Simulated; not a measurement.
Input file:

```yaml
crystal:
  periodic: [false, false, false]
  atoms:
    - {symbol: S, position_ang: [0.000000, -0.026481, 0.000000]}
    - {symbol: H, position_ang: [0.000000, 0.421221, -1.264264]}
    - {symbol: H, position_ang: [0.000000, 0.421216, 1.264266]}
basis:
  gaussian: {orbitals: cc-pVTZ-DK}
magnetization: {spin_polarized: true, initial_magnetization: 1}
correlation: {method: ccsd, electrons: outside_noble_gas, diis_vectors: 1}
output: {forces: true}
```

```sh
$ dft run in.yaml --threads 1 --pin off --events-out ev --progress --plain --max-ram 2393MiB
```

How does this run end?

Refused. The input was made wrong on purpose (multiplicity of wrong parity), so the run isn't a sound calculation of what was asked.
```
Error: a molecule whose nuclei and cores have a total charge of 18 cannot have a net charge of 0 together with 1 unpaired electrons
```

Cost: the CCSD/cc-pVTZ-DK run behind this (3 atoms in its input) lasted 0.03 s of wall time on one thread of Intel Xeon Platinum 8581C. The host was shared, and the program was a development build.
